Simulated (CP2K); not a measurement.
# H2O3 (SMILES OOO): HF/3-21G

Aim: the energy change on altering one bond length of H2O3 at HF/3-21G, from 2 runs. 

The results are computed with CP2K 2026.2.

3 further runs of the same task are left out: 3 that didn't finish.

## Step 1: The structure to begin with

H2O3 has 5 atoms, charge 0, and is taken as a singlet. SMILES: `OOO`. The coordinates come from a PBE0-D4/def2-TZVP relaxation. This is a higher conformer, about 11 kJ/mol above the lowest found by a separate search.

Bond lengths: O1–O2 1.403 Å, O2–O3 1.403 Å, O1–H4 0.968 Å, O3–H5 0.968 Å. Angles: O1–O2–O3 108.0°, O2–O1–H4 102.8°, O2–O3–H5 102.8°.

## Step 2: A single-point energy at HF/3-21G

molecule.inp

```
&GLOBAL
    PROJECT_NAME molecule
    RUN_TYPE ENERGY
    PRINT_LEVEL MEDIUM
&END GLOBAL

&FORCE_EVAL
    METHOD QUICKSTEP
    &DFT
        BASIS_SET_FILE_NAME ./3_21g.basis
        POTENTIAL_FILE_NAME POTENTIAL
        CHARGE 0
        MULTIPLICITY 1
        &QS
            METHOD GAPW
            EPS_DEFAULT 1.0E-10
        &END QS
        &MGRID
            CUTOFF 280
            REL_CUTOFF 50
            NGRIDS 4
        &END MGRID
        # no periodic images
        &POISSON
            PERIODIC NONE
            POISSON_SOLVER MULTIPOLE
        &END POISSON
        &SCF
            SCF_GUESS ATOMIC
            EPS_SCF 1.0E-07
            MAX_SCF 80
            ADDED_MOS 3
            &DIAGONALIZATION
                ALGORITHM STANDARD
            &END DIAGONALIZATION
            &MIXING
                METHOD DIRECT_P_MIXING
                ALPHA 0.4
            &END MIXING
        &END SCF
        &XC
            &XC_FUNCTIONAL NONE
            &END XC_FUNCTIONAL
            &HF
                FRACTION 1
                &SCREENING
                    EPS_SCHWARZ 1.0E-10
                    SCREEN_ON_INITIAL_P F
                &END SCREENING
                &INTERACTION_POTENTIAL
                    POTENTIAL_TYPE COULOMB
                &END INTERACTION_POTENTIAL
                &MEMORY
                    MAX_MEMORY 1050
                &END MEMORY
            &END HF
        &END XC
        # extra output
        &PRINT
            &MOMENTS
                PERIODIC F
                REFERENCE COM
                MAX_MOMENT 1
            &END MOMENTS
            &MO ON
                ENERGIES T
                OCCUPATION_NUMBERS T
                NDIGITS 6
                &EACH
                    QS_SCF 0
                &END EACH
                ADD_LAST NUMERIC
            &END MO
            &LOWDIN ON
            &END LOWDIN
            &HIRSHFELD OFF
            &END HIRSHFELD
        &END PRINT
    &END DFT
    &SUBSYS
        &CELL
            ABC [angstrom] 9.5 8.5 8.5
            PERIODIC NONE
        &END CELL
        &COORD
            O     -0.968320    -0.699970    -0.146130
            O     -0.133650    -0.043580     0.770240
            O      1.173090    -0.066850     0.261080
            H     -1.310410     0.028200    -0.685190
            H      1.239280     0.782200    -0.199990
        &END COORD
        &TOPOLOGY
            &CENTER_COORDINATES
            &END CENTER_COORDINATES
        &END TOPOLOGY
        &KIND O
            BASIS_SET 3-21G
            POTENTIAL ALL
            LEBEDEV_GRID 194
            RADIAL_GRID 100
        &END KIND
        &KIND H
            BASIS_SET 3-21G
            POTENTIAL ALL
            LEBEDEV_GRID 194
            RADIAL_GRID 100
        &END KIND
    &END SUBSYS
&END FORCE_EVAL
```

Started as:

```console
$ OMP_NUM_THREADS=1 cp2k.psmp molecule.inp > molecule.out
```

Log:

```text
CP2K| version string:                                       CP2K version 2026.2
[...]
 GLOBAL| Method name                                                        CP2K
[...]
 GLOBAL| Run type                                                         ENERGY
[...]
 DFT| Spin restricted Kohn-Sham (RKS) calculation                            RKS
 DFT| Multiplicity                                                             1
[...]
 DFT| Charge                                                                   0
[...]
 QS| Method:                                                                GAPW
[...]
 QS| Density cutoff [a.u.]:                                                140.0
[...]
 QS| Relative density cutoff [a.u.]:                                        25.0
[...]
                             - Atoms:                                          5
[...]
                             - Spherical basis functions:                     31
[...]
 Number of electrons:                                                         26
[...]
     1 P_Mix/Diag. 0.40E+00    0.2     0.50420344      -224.4474437415 -2.24E+02
[...]
    18 DIIS/Diag.  0.68E-07    0.2     0.00000002      -224.2985627020 -8.53E-14
  *** SCF run converged in    18 steps ***
[...]
  Overlap energy of the core charge distribution:               0.00000007828359
  Self energy of the core charge distribution:               -221.55130860134435
  Core Hamiltonian energy:                                    -17.78794714404303
  Hartree energy:                                              61.69806454314110
  Exchange-correlation energy:                                  0.00000000000000
  Hartree-Fock Exchange energy:                               -25.23182267426648
[...]
                     Mulliken Population Analysis
 #  Atom  Element  Kind  Atomic population                           Net charge
       1     O        1          8.357732                             -0.357732
       2     O        1          8.090666                             -0.090666
       3     O        1          8.357795                             -0.357795
       4     H        2          0.596858                              0.403142
       5     H        2          0.596948                              0.403052
 # Total charge                             26.000000                 -0.000000
[...]
  Dipole moment [Debye]
    X= -0.5047189E+00 Y=  0.3255736E+01 Z= -0.2411591E+01  Total=      4.0829318
 ENERGY| Total FORCE_EVAL ( QS ) energy [hartree]           -224.298562702031944
[...]
```

Wall time 3.9 s (1 thread of Arm Neoverse V1, shared host); peak memory 0.4 GiB.

## Step 3: The distorted shape

run.inp

```
&GLOBAL
    PROJECT_NAME run
    RUN_TYPE ENERGY
    PRINT_LEVEL MEDIUM
&END
&FORCE_EVAL
    METHOD Quickstep
    &DFT
        BASIS_SET_FILE_NAME ./3_21g.basis
        POTENTIAL_FILE_NAME POTENTIAL
        CHARGE 0
        MULTIPLICITY 1
        # Quickstep
        &QS
            METHOD GAPW
            EPS_DEFAULT 1.0E-10
        &END
        &MGRID
            CUTOFF 280
            REL_CUTOFF 50
            NGRIDS 4
        &END
        # cluster boundary conditions
        &POISSON
            PERIODIC NONE
            POISSON_SOLVER MULTIPOLE
        &END
        &SCF
            SCF_GUESS ATOMIC
            EPS_SCF 1.0E-07
            MAX_SCF 150
            ADDED_MOS 10
            &DIAGONALIZATION
                ALGORITHM STANDARD
            &END
            &MIXING
                METHOD DIRECT_P_MIXING
                ALPHA 0.4
            &END
        &END
        &XC
            &XC_FUNCTIONAL NONE
            &END
            # exact exchange
            &HF
                FRACTION 1
                &SCREENING
                    EPS_SCHWARZ 1.0E-10
                    SCREEN_ON_INITIAL_P F
                &END
                &INTERACTION_POTENTIAL
                    POTENTIAL_TYPE COULOMB
                &END
                &MEMORY
                    MAX_MEMORY 1050
                &END
            &END
        &END
        # extra output
        &PRINT
            &MOMENTS
                PERIODIC F
                REFERENCE COM
                MAX_MOMENT 1
            &END
            &MO ON
                ENERGIES T
                OCCUPATION_NUMBERS T
                NDIGITS 6
                &EACH
                    QS_SCF 0
                &END
                ADD_LAST NUMERIC
            &END
            &LOWDIN ON
            &END
            &HIRSHFELD OFF
            &END
        &END
    &END
    # structure
    &SUBSYS
        # vacuum box
        &CELL
            ABC [angstrom] 9.6 9.2 8.5
            PERIODIC NONE
        &END
        &COORD
            O     -1.021274    -1.379236     0.222740
            O     -0.186604    -0.722846     1.139110
            O      1.120136    -0.746116     0.629950
            H     -1.363364    -0.651066    -0.316320
            H      1.239280     0.782200    -0.199990
        &END
        &TOPOLOGY
            &CENTER_COORDINATES
            &END
        &END
        &KIND O
            BASIS_SET 3-21G
            POTENTIAL ALL
            LEBEDEV_GRID 194
            RADIAL_GRID 100
        &END
        &KIND H
            BASIS_SET 3-21G
            POTENTIAL ALL
            LEBEDEV_GRID 194
            RADIAL_GRID 100
        &END
    &END
&END
```

Started as:

```console
$ OMP_NUM_THREADS=1 cp2k.psmp -i run.inp > run.out 2>&1
```

Log:

```text
CP2K| version string:                                       CP2K version 2026.2
[...]
 GLOBAL| Method name                                                        CP2K
[...]
 GLOBAL| Run type                                                         ENERGY
[...]
 DFT| Spin restricted Kohn-Sham (RKS) calculation                            RKS
 DFT| Multiplicity                                                             1
[...]
 DFT| Charge                                                                   0
[...]
 QS| Method:                                                                GAPW
[...]
 QS| Density cutoff [a.u.]:                                                140.0
[...]
 QS| Relative density cutoff [a.u.]:                                        25.0
[...]
                             - Atoms:                                          5
[...]
                             - Spherical basis functions:                     31
[...]
 Number of electrons:                                                         26
[...]
     1 P_Mix/Diag. 0.40E+00    0.3     0.50174925      -223.9920536871 -2.24E+02
[...]
    24 DIIS/Diag.  0.17E-06    0.2     0.00000006      -224.1478304878  0.00E+00
  *** SCF run converged in    24 steps ***
[...]
  Overlap energy of the core charge distribution:               0.00000003914627
  Self energy of the core charge distribution:               -221.55130860134435
  Core Hamiltonian energy:                                    -18.37678002776317
  Hartree energy:                                              62.28741285183919
  Exchange-correlation energy:                                  0.00000000000000
  Hartree-Fock Exchange energy:                               -24.96309687387600
[...]
                     Mulliken Population Analysis
 #  Atom  Element  Kind  Atomic population                           Net charge
       1     O        1          8.355590                             -0.355590
       2     O        1          8.084203                             -0.084203
       3     O        1          8.123195                             -0.123195
       4     H        2          0.590805                              0.409195
       5     H        2          0.846207                              0.153793
 # Total charge                             26.000000                 -0.000000
[...]
  Dipole moment [Debye]
    X= -0.6518592E+00 Y=  0.2905320E+01 Z= -0.2232637E+01  Total=      3.7216219
 ENERGY| Total FORCE_EVAL ( QS ) energy [hartree]           -224.147830487813138
[...]
```

Wall time 5.4 s (1 thread of Arm Neoverse V1, shared host); peak memory 0.43 GiB.

## Step 4: What came out

Level: HF/3-21G.

```
                                                         quantity          value
                                        first shape: total energy  -224.29856 Eh
                                       first shape: dipole moment         4.08 D
                                         first shape: HOMO energy      -13.04 eV
                                         first shape: LUMO energy        5.87 eV
                                       first shape: HOMO–LUMO gap       18.91 eV
                                    distorted shape: total energy  -224.14783 Eh
                                   distorted shape: dipole moment         3.72 D
                                     distorted shape: HOMO energy      -11.53 eV
                                     distorted shape: LUMO energy        0.33 eV
                                   distorted shape: HOMO–LUMO gap       11.86 eV
energy change with the O3–H5 bond stretched from 0.968 to 1.743 Å       4.102 eV
```

**Reading.** With the O3–H5 bond stretched from 0.968 to 1.743 Å the energy rises by 4.10 eV (95 kcal/mol). The first shape isn't relaxed at this level, so the change isn't measured from a minimum. A restricted reference can't describe the breaking bond well at this length.
